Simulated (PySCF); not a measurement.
Species: C5H8.
Atom-mapped SMILES: `[CH2:1]=[CH:2]/[CH:3]=[CH:4]\[CH3:5]` (hydrogens: H6, H7 on C1; H8 on C2; H9 on C3; H10 on C4; H11, H12, H13 on C5)

Cartesian coordinates in Å at the PBE0-D3(BJ)/def2-TZVP level; atoms count from 1:
```xyz
13
C5H8 angstrom
C      2.143   -0.813   -0.942
C      0.979   -0.587   -0.332
C      0.232    0.647   -0.466
C     -0.934    0.939    0.119
C     -1.724    0.077    1.040
H      2.595   -0.065   -1.585
H      2.677   -1.747   -0.820
H      0.565   -1.363    0.305
H      0.681    1.398   -1.113
H     -1.363    1.916   -0.088
H     -1.735    0.499    2.051
H     -1.339   -0.941    1.107
H     -2.767    0.022    0.716
```

The closed-shell ground state was solved at several levels (PySCF, density fitting, gas phase, non-relativistic). Isolated species at its PBE0-D3(BJ)/def2-TZVP geometry (one conformer only).

```csv
level,basis functions,total energy (Eh),HOMO (eV),LUMO (eV),gap (eV),dipole (D)
PBE0/aug-cc-pVTZ,414,-195.1291,-6.50,-0.74,5.76,0.61
CAM-B3LYP/aug-cc-pVTZ,414,-195.2591,-7.72,0.30,8.02,0.59
PBE0/pcSseg-2,292,-195.1324,-6.50,-0.72,5.78,0.61
```

Q: What might wB97X-D/aug-cc-pVTZ (414 basis functions) give for the same quantities?

A: Total energy -195.3053 Eh, HOMO -8.23 eV, LUMO 0.88 eV, gap 9.11 eV, dipole 0.59 D.

Q: Over all these levels, which gives the widest orbital gap and which the narrowest?

A: wB97X-D/aug-cc-pVTZ (range-separated hybrid) has the widest, 9.11 eV, and PBE0/aug-cc-pVTZ (global hybrid, 25 % exact exchange) the narrowest, 5.76 eV. The two share the basis. From the narrowest to the widest the HOMO moves by -1.73 eV and the LUMO by +1.62 eV.

Q: How far do the dipole and the HOMO energy spread over the levels?

A: The dipole runs from 0.59 to 0.61 D (mean 0.60 D) and the HOMO from -8.23 to -6.50 eV.

The pairwise dispersion term of wB97X-D wasn't added to the energies; at a given geometry it leaves orbitals and properties as they are.

Wall time of the runs with 13 atoms in the input: PBE0/pcSseg-2 NMR shielding, 24 s; TDDFT PBE0/aug-cc-pVTZ, 39 s; TDDFT CAM-B3LYP/aug-cc-pVTZ, 41 s; TDDFT wB97X-D/aug-cc-pVTZ, 71 s. They ran on 2 threads of Intel Xeon Platinum 8375C. The times give a sense of scale, and aren't a controlled comparison. The hosts were shared with other jobs.
